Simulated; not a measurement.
Input for the program: R-wB97X-V/def2-TZVPPD on NH3 (SMILES N). Files ending in .json are basis or fitting sets from the Basis Set Exchange.

Input:
```yaml
crystal:
  periodic: [false, false, false]
  atoms:
    - {symbol: N, position_ang: [0.08141715, -0.08459136, 0.02662002]}
    - {symbol: H, position_ang: [0.71660553, 0.69713029, -0.08731696]}
    - {symbol: H, position_ang: [0.50144824, -0.88624045, -0.42973354]}
    - {symbol: H, position_ang: [-0.76990162, 0.13822243, -0.47619660]}
basis:
  gaussian:
    orbitals: def2-TZVPPD.json
hamiltonian:
  xc: {name: wB97X-V}
scf: {lower_state_search: off}
```

The head of its log:

```
WARN dft: RAYON_NUM_THREADS=2 ignored (pool sized by the plan → 2); use --threads N
Functional definition: wB97X-V
these checks for a lower state are left out or cut short: stability, starts, cluster_reference, orbital_swaps, neighbouring_geometries, increment
integrals: 0.01 GiB planned
356 factors; their error is unknown
integrals: 0.05 GiB planned
117 factors; integrals over basis functions are off by at most 6.7e-6 eV
mean field: 0.21 GiB planned
mean field evaluation 1: about -1535.8208 eV, gradient 4.3e1 eV
mean field evaluation 2: about -1536.3367 eV, gradient 3.9e1 eV
```

Give the final energy of this run.

-56.5639 hartree.
